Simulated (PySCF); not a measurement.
## Levels along the 13-electron series

One electron added to the closed shell [Ne] 3s2: EOM-EA-CCSD calculated with PySCF 2.14, two-component X2C-1e with screened spin-orbit coupling, each ion in its own even-tempered basis, 1s2 frozen, the virtual space cut to natural spinors and corrected at second order; no Breit or QED terms. Binding energy of 3p1/2 and energies of the other levels above it, in eV.

```
  ion  3p1/2 binding  3p3/2 − 3p1/2  NIST ionisation energy
   Al          5.935          0.015                   5.986
 Ti⁹⁺         216.77          0.973           215.92 ± 0.12
Ga¹⁸⁺         681.84          5.933             677 ± 3 (s)
Nb²⁸⁺         1501.6         23.021            1488 ± 7 (s)
Sn³⁷⁺         2524.6         58.551           2499 ± 11 (s)
Pr⁴⁶⁺         3835.7         126.75            3832 ± 4 (t)
Er⁵⁵⁺         5459.0         246.46            5455 ± 5 (t)
Ir⁶⁴⁺         7428.1         444.66           7421 ± 24 (t)
Fr⁷⁴⁺        10080.0         805.46          10070 ± 90 (t)
Fm⁸⁷⁺        14419.2         1636.6         14400 ± 250 (t)
Mt⁹⁶⁺        18189.5         2611.2         18200 ± 400 (t)
```

Each ion has its own basis, which adds noise of up to about 0.1 % of the binding energies along the series.

The 3p interval goes from 0.01498 to 2611 eV, as Z to the power 5.68; a hydrogen-like ion gives 4, and the power is higher where the screened charge Z − σ still grows faster than Z or where Zα is large.

NIST values marked (s) are semi-empirical, (t) theoretical.
